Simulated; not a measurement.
Input (BHLYP/def2-TZVPD):

Input:
```yaml
crystal:
  periodic: [false, false, false]
  atoms:
    - {symbol: S, position_ang: [-0.00044994, -0.00182759, 0.34310573]}
    - {symbol: O, position_ang: [0.01517627, 1.33594181, -0.33598011]}
    - {symbol: O, position_ang: [-0.01427640, -1.33228663, -0.35023134]}
basis:
  gaussian:
    orbitals: def2-TZVPD
hamiltonian:
  xc: {name: BHLYP}
total_charge: 1
magnetization: {spin_polarized: true, initial_magnetization: 1}
```

End of the output:

```
integrals: 0.04 GiB planned
759 factors; their error is unknown
mean field: 0.49 GiB planned
mean field evaluation 1: about -14901.6211 eV, gradient 6.3e1 eV
mean field evaluation 2: about -14868.9041 eV, gradient 1.1e2 eV
mean field evaluation 4: about -14915.6582 eV, gradient 2.5e0 eV
mean field evaluation 8: about -14915.7116 eV, gradient 1.3e-1 eV
mean field evaluation 16: about -14915.8049 eV, gradient 2.3e-3 eV
mean field evaluation 32: about -14915.8590 eV, gradient 6.7e-5 eV
mean field -14915.85897943 eV, -548.1477071617 hartree, gradient 1.4e-5 eV, S^2 0.795957; 7 other end points of the search recorded, 0 dependent functions left out
reference -14915.85910206 eV, -548.1477116683 hartree; 16, 15 occupied and 110, 111 virtual orbitals, 759 factors
Total energy: -14915.85910206 eV, -548.1477116683 hartree
```

This state (charge 1, doublet) is run at the relaxed geometry of the species with charge 0 and multiplicity 3.
